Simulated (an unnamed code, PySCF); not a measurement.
System: CNO, net charge 0, doublet state. It need not be the lowest isomer of its formula. 
Geometry from a B3LYP-D3(BJ)/def2-TZVP (unnamed code) optimisation:
```xyz
3

N      0.0000     0.0000    -1.2622
C      0.0000     0.0000    -0.0406
O      0.0000     0.0000     1.1348
```
Charge 0, spin multiplicity 2.


Quantity: enthalpy of formation at 298 K (from the atomisation energy, B3LYP-D3(BJ)/def2-TZVP harmonic zero-point and thermal terms from PySCF, and the atoms' enthalpies of formation in the G2/97 table; no spin-orbit terms, and no core term in the frozen-core levels), in kcal/mol. Correlated levels leave the core frozen unless marked. Open shells are spin-unrestricted. Spin-orbit coupling is left out. Non-relativistic. FCI takes restricted orbitals. The coupled-cluster limit lacks core correlation, which all-electron functionals hold. CBS(X,Y): correlation extrapolated as X^-3; Hartree-Fock from the larger set. [CCSD(T)-MP2]/basis is that difference in the basis named.

Measured: 30.4 kcal/mol (Active Thermochemical Tables 1.112 (ions: stationary electron), as tabulated in the package chemicals); it holds spin-orbit and relativistic effects, which these rows lack, and core correlation, which the frozen-core levels lack.

```
level                                                                 program  enthalpy of formation at 298 K (kcal/mol)  error against measurement
-------------------------------------------------------------  --------------  -----------------------------------------  -------------------------
HF/STO-3G                                                             unnamed                                      225.5                      195.1
PBE-D3(BJ)/def2-TZVPD                                         unnamed + dftd3                                       -2.4                      -32.8
BLYP-D4/def2-TZVPD                                            unnamed + dftd4                                        9.7                      -20.7
revPBE-D3(BJ)/def2-TZVPD                                      unnamed + dftd3                                       12.8                      -17.6
PBE0/STO-3G                                                           unnamed                                       58.1                       27.7
PBE0/def2-SVP                                                         unnamed                                       19.6                      -10.8
r2SCAN0/def2-TZVPD                                                    unnamed                                       42.4                       12.0
wB97X-V/def2-TZVPD                                                    unnamed                                       26.4                       -4.0
B2GP-PLYP-D3(BJ)/def2-TZVPD                                   unnamed + dftd3                                       32.9                        2.5
MP2/cc-pVTZ                                                           unnamed                                       33.6                        3.2
RI-MP2/aug-cc-pVTZ                                                    unnamed                                       31.3                        0.9
SCS-MP2/6-31G*                                                        unnamed                                       58.6                       28.2
SCS-MP2/cc-pVTZ                                                       unnamed                                       39.3                        8.9
CCSD/cc-pVQZ                                                          unnamed                                       50.4                       20.0
CCSD(T)/STO-3G                                                        unnamed                                      122.8                       92.4
CCSD(T)/cc-pVTZ                                                       unnamed                                       45.8                       15.4
CCSD(T)/cc-pwCVTZ                                                     unnamed                                       44.6                       14.2
CCSDT/cc-pVDZ                                                         unnamed                                       66.4                       36.0
FCI/STO-3G                                                            unnamed                                      121.0                       90.6
RI-MP2/CBS(aug-cc-pVTZ,aug-cc-pVQZ)+[CCSD(T)-MP2]/aug-cc-pVTZ         unnamed                                       32.9                        2.5
CCSD(T)/CBS(cc-pVTZ,cc-pVQZ)                                          unnamed                                       32.8                        2.4
```

Nearest to the measured value here: RI-MP2/aug-cc-pVTZ; farthest: HF/STO-3G.
